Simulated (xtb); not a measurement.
CHN, charge -1, doublet, at the geometry of the source list (a state made from the parent by changing its charge; the spin is typed, not shown lowest); xtb with GFN2-xTB.

The xtb input:
```
$ xtb mol.xyz --gfn 2 --chrg -1 --uhf 1 --grad --json

# file mol.xyz
3

C      1.08880000     0.18690000     0.00000000
N     -0.05270000    -0.00900000     0.00000000
H     -1.03620000    -0.17790000    -0.00000000
```

It wrote (shortened):

```
   ID    Z sym.   atoms
    1    6 C      1
    2    7 N      2
    3    1 H      3

           -------------------------------------------------
          |                Calculation Setup                |
           -------------------------------------------------

           -------------------------------------------------
          |                 G F N 2 - x T B                 |
           -------------------------------------------------

          ...................................................
          :                      SETUP                      :
          :.................................................:
          :  # basis functions                   9          :
          :  # atomic orbitals                   9          :
          :  # shells                            5          :
          :  # electrons                        11          :
          :  max. iterations                   250          :
          :  Hamiltonian                  GFN2-xTB          :
          :  restarted?                      false          :
          :  GBSA solvation                  false          :
          :  PC potential                    false          :
          :  electronic temp.          300.0000000     K    :
          :  accuracy                    1.0000000          :
          :  -> integral cutoff          0.2500000E+02      :
          :  -> integral neglect         0.1000000E-07      :
          :  -> SCF convergence          0.1000000E-05 Eh   :
          :  -> wf. convergence          0.1000000E-03 e    :
          :  Broyden damping             0.4000000          :
          :  net charge                         -1          :
          :  unpaired electrons                  1          :
          ...................................................

 iter      E             dE          RMSdq      gap      omega  full diag
   1     -5.5564713 -0.555647E+01  0.683E+00    0.00       0.0  T
   2     -5.5865526 -0.300813E-01  0.517E+00    0.00       1.0  T
   3     -5.5960687 -0.951609E-02  0.278E+00    0.00       1.0  T
   4     -5.5960654  0.331419E-05  0.412E-01    0.00       1.0  T
   5     -5.5963824 -0.317038E-03  0.356E-01    0.00       1.0  T
   6     -5.5964221 -0.396506E-04  0.212E-01    0.00       1.0  T
   7     -5.5965251 -0.102964E-03  0.393E-02    0.00       1.5  T
   8     -5.5965287 -0.358939E-05  0.348E-03    0.00      16.6  T
   9     -5.5965287  0.608408E-09  0.113E-03    0.00      51.0  T
[...]
         :: total energy              -5.482815813153 Eh    ::
[...]
         4        2.0000           -0.0856710              -2.3312
         5        2.0000           -0.0358539              -0.9756
         6        0.5000            0.2026042               5.5131 (HOMO)
         7        0.5000            0.2026042               5.5131 (LUMO)
         8                          0.3897778              10.6064
         9                          1.4234535              38.7341
      -------------------------------------------------------------
                  HL-Gap            0.0000000 Eh            0.0000 eV
             Fermi-level            0.1429897 Eh            3.8909 eV

     #   Z          covCN         q      C6AA      α(0)
     1   6 C        0.910    -0.514    55.896    12.512
     2   7 N        1.771    -0.413    31.697     8.337
     3   1 H        0.861    -0.072     4.713     3.401

 Mol. C6AA /au·bohr⁶  :        232.635893
 Mol. C8AA /au·bohr⁸  :       5487.758105
 Mol. α(0) /au        :         24.248877

Wiberg/Mayer (AO) data.
largest (>0.10) Wiberg bond orders for each atom

 ---------------------------------------------------------------------------
     #   Z sym  total        # sym  WBO       # sym  WBO       # sym  WBO
 ---------------------------------------------------------------------------
     1   6 C    2.021 --     2 N    1.952
     2   7 N    2.877 --     1 C    1.952     3 H    0.926
     3   1 H    0.995 --     2 N    0.926
 ---------------------------------------------------------------------------

Topologies differ in total number of bonds
Writing topology from bond orders to xtbtopo.mol

molecular dipole:
                 x           y           z       tot (Debye)
 q only:       -0.875      -0.150       0.000
   full:       -1.581      -0.271       0.000       4.076
molecular quadrupole (traceless):
                xx          xy          yy          xz          yz          zz
 q only:       -2.422      -0.633       1.157       0.000       0.000       1.265
  q+dip:       -3.309      -0.865       1.580       0.000       0.000       1.729
   full:       -3.922      -1.025       1.873      -0.000       0.000       2.049

           -------------------------------------------------
          | TOTAL ENERGY               -5.482815813153 Eh   |
          | GRADIENT NORM               0.367143569106 Eh/α |
          | HOMO-LUMO GAP               0.000000017514 eV   |
           -------------------------------------------------

normal termination of xtb
```
